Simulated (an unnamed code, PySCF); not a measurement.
System: acetic acid, C2H4O2 (charge 0, singlet). SMILES: CC(=O)O
Structure (B3LYP-D3(BJ)/def2-TZVP (unnamed code) minimum search):
```xyz
8

C     -0.0002     0.1555     0.0020
O      0.1796     1.3444     0.0215
O     -1.2408    -0.3915    -0.0081
H     -1.8728     0.3444     0.0037
C      1.0672    -0.8999    -0.0128
H      2.0452    -0.4283    -0.0186
H      0.9651    -1.5397     0.8649
H      0.9497    -1.5333    -0.8929
```


Quantity: enthalpy of formation at 298 K (from the atomisation energy, B3LYP-D3(BJ)/def2-TZVP harmonic zero-point and thermal terms from PySCF, and the atoms' enthalpies of formation in the G2/97 table; no spin-orbit terms, and no core term in the frozen-core levels), in kcal/mol. Valence correlation only, unless marked. UHF or UKS for open shells. No spin-orbit coupling. No relativistic terms. The coupled-cluster limit lacks core correlation, which all-electron functionals hold. Basis-set limits of correlation are two-point, X^-3; Hartree-Fock from the larger set. [CCSD(T)-MP2]/basis is that difference in the basis named.

| level | program | enthalpy of formation at 298 K (kcal/mol) |
|---|---|---|
| HF/aug-cc-pVDZ | unnamed code | 145.4 |
| HF-D3(BJ)/def2-TZVPD | PySCF + dftd3 | 114.6 |
| HF-D4/def2-TZVPD | PySCF + dftd4 | 128.3 |
| PBE-D3(BJ)/def2-TZVPD | unnamed code + dftd3 | -129.4 |

**Question.** Predict the RI-MP2/CBS(aug-cc-pVTZ,aug-cc-pVQZ)+[CCSD(T)-MP2]/aug-cc-pVTZ result (unnamed code).

**Answer.** -102.7 kcal/mol, so PBE-D3(BJ)/def2-TZVPD differs from it by -26.7 kcal/mol.
